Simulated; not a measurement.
**CH5BO (SMILES CBO) at r2SCAN/6-311+G(d,p)**

What is the vertical ionisation energy of CH5BO at r2SCAN/6-311+G**? 

The calculation is run with an electronic-structure code.

57 further runs of the same task are left out: 57 set aside as unsound or not needed.

### 1 The molecule

CH5BO: 8 atoms, total charge 0, spin state singlet. SMILES: `CBO`. The coordinates come from a PBE0-D4/def2-TZVP relaxation. This is one conformer, not always the lowest.

Bond lengths: C1–B2 1.559 Å, B2–O3 1.357 Å, C1–H4 1.092 Å, C1–H5 1.096 Å, C1–H6 1.096 Å, B2–H7 1.207 Å, O3–H8 0.960 Å. Angles: C1–B2–O3 119.4°, C1–B2–H7 121.8°, O3–B2–H7 118.7°, B2–C1–H4 113.4°, B2–C1–H5 110.2°, B2–C1–H6 110.2°, B2–O3–H8 113.1°, H4–C1–H5 108.7°, H4–C1–H6 108.7°, H5–C1–H6 105.3°.

### 2 The energy at r2SCAN/6-311+G(d,p)

Input file input.yaml:

```yaml
crystal:
  periodic: [false, false, false]
  atoms:
    - {symbol: C, position_ang: [-0.618600, 0.710300, -0.324600]}
    - {symbol: B, position_ang: [0.508800, -0.240100, 0.180200]}
    - {symbol: O, position_ang: [0.240700, -1.558300, 0.355600]}
    - {symbol: H, position_ang: [-1.568300, 0.201200, -0.499400]}
    - {symbol: H, position_ang: [-0.308500, 1.205100, -1.251900]}
    - {symbol: H, position_ang: [-0.780500, 1.520100, 0.395700]}
    - {symbol: H, position_ang: [1.620500, 0.163100, 0.420800]}
    - {symbol: H, position_ang: [0.998200, -2.058400, 0.667700]}
basis:
  gaussian:
    orbitals: 6-311+G_st__st_.json
hamiltonian:
  xc: {name: r2SCAN}
accuracy: high
output:
  orbitals: {seedname: orbitals}
```

The basis set 6-311+G** is read from a file made from the Basis Set Exchange's data (not shown).

Command:

```bash
$ dft run input.yaml --threads 1 --pin off --max-ram 3480MiB --events-out events.jsonl --progress --plain --runs-dir runs
```

What it wrote:

```text
Warning: RAYON_NUM_THREADS=1 ignored (pool sized by the plan → 1); use --threads N
Functional definition: r2SCAN
  name "r2SCAN"
  parameter k0 = 0.174
  parameter k1 = 0.065
  parameter a1 = 4.9479
  exchange = r2scan_x(k0 = k0, k1 = k1, a1 = a1)
  correlation = r2scan_c
1917 factors; integrals over basis functions are off by at most 3.6e-9 eV
mean field evaluation 1: about -3831.5820 eV, gradient 7.3e1 eV
mean field evaluation 2: about -3817.2637 eV, gradient 1.1e2 eV
mean field evaluation 4: about -3842.1235 eV, gradient 6.1e0 eV
mean field evaluation 8: about -3842.2072 eV, gradient 1.7e-1 eV
mean field evaluation 16: about -3842.2073 eV, gradient 5.2e-6 eV
mean field -3842.20726867 eV, -141.1985127820 hartree, gradient 1.5e-8 eV, S^2 0.000000; 0 other end points of the search recorded, 0 dependent functions left out
reference -3842.20727053 eV, -141.1985128502 hartree; 12, 12 occupied and 84, 84 virtual orbitals, 1917 factors
Total energy: -3842.20727053 eV, -141.1985128502 hartree
```

Run time: 10 s. Hardware: 1 thread of Arm Neoverse V1, shared host; peak memory 0.27 GiB.

### 3 The doublet cation, same level

Input file input.yaml:

```yaml
crystal:
  periodic: [false, false, false]
  atoms:
    - symbol: C
      position_ang: [-0.618600, 0.710300, -0.324600]
    - symbol: B
      position_ang: [0.508800, -0.240100, 0.180200]
    - symbol: O
      position_ang: [0.240700, -1.558300, 0.355600]
    - symbol: H
      position_ang: [-1.568300, 0.201200, -0.499400]
    - symbol: H
      position_ang: [-0.308500, 1.205100, -1.251900]
    - symbol: H
      position_ang: [-0.780500, 1.520100, 0.395700]
    - symbol: H
      position_ang: [1.620500, 0.163100, 0.420800]
    - symbol: H
      position_ang: [0.998200, -2.058400, 0.667700]
basis:
  gaussian:
    orbitals: 6-311+G_st__st_.json
hamiltonian:
  xc: {name: r2SCAN}
magnetization:
  spin_polarized: true
  initial_magnetization: 1
total_charge: 1
output:
  orbitals: {seedname: orbitals}
accuracy: high
```

The basis set 6-311+G** is read from a file made from the Basis Set Exchange's data (not shown).

Command:

```bash
$ dft run input.yaml --threads 1 --pin off --max-ram 3480MiB --events-out events.jsonl --progress --plain --runs-dir runs
```

What it wrote:

```text
Warning: RAYON_NUM_THREADS=1 ignored (pool sized by the plan → 1); use --threads N
Functional definition: r2SCAN
  name "r2SCAN"
  parameter k0 = 0.174
  parameter k1 = 0.065
  parameter a1 = 4.9479
  exchange = r2scan_x(k0 = k0, k1 = k1, a1 = a1)
  correlation = r2scan_c
1917 factors; integrals over basis functions are off by at most 3.6e-9 eV
mean field evaluation 1: about -3810.7012 eV, gradient 7.3e1 eV
mean field evaluation 2: about -3744.7569 eV, gradient 1.3e2 eV
mean field evaluation 4: about -3829.9898 eV, gradient 1.6e1 eV
mean field evaluation 8: about -3831.2969 eV, gradient 4.7e-1 eV
mean field evaluation 16: about -3831.2983 eV, gradient 2.1e-4 eV
mean field evaluation 32: about -3829.7728 eV, gradient 9.0e-1 eV
mean field -3831.29826316 eV, -140.7976142239 hartree, gradient 3.7e-8 eV, S^2 0.755933; 2 other end points of the search recorded, 0 dependent functions left out
reference -3831.29826807 eV, -140.7976144043 hartree; 12, 11 occupied and 84, 85 virtual orbitals, 1917 factors
Total energy: -3831.29826807 eV, -140.7976144043 hartree
```

Run time: 19 s. Hardware: 1 thread of Arm Neoverse V1, shared host; peak memory 0.4 GiB.

### 4 What came out

At r2SCAN/6-311+G**:

| quantity | value |
| --- | --- |
| singlet CH5BO: total energy | -141.19851 Eh |
| singlet CH5BO: HOMO energy | -7.44 eV |
| singlet CH5BO: LUMO energy | -0.46 eV |
| singlet CH5BO: HOMO–LUMO gap | 6.98 eV |
| doublet cation: total energy | -140.79761 Eh |
| doublet cation: HOMO energy (highest over α and β) | -15.99 eV |
| doublet cation: LUMO energy (lowest over α and β) | -14.36 eV |
| doublet cation: ⟨S²⟩ | 0.756 |
| vertical ionisation energy (to the doublet cation) | 10.909 eV |

The vertical ionisation energy comes to 10.91 eV (1053 kJ/mol). The negative HOMO energy of the first species, 7.44 eV, lies 3.47 eV below that difference.
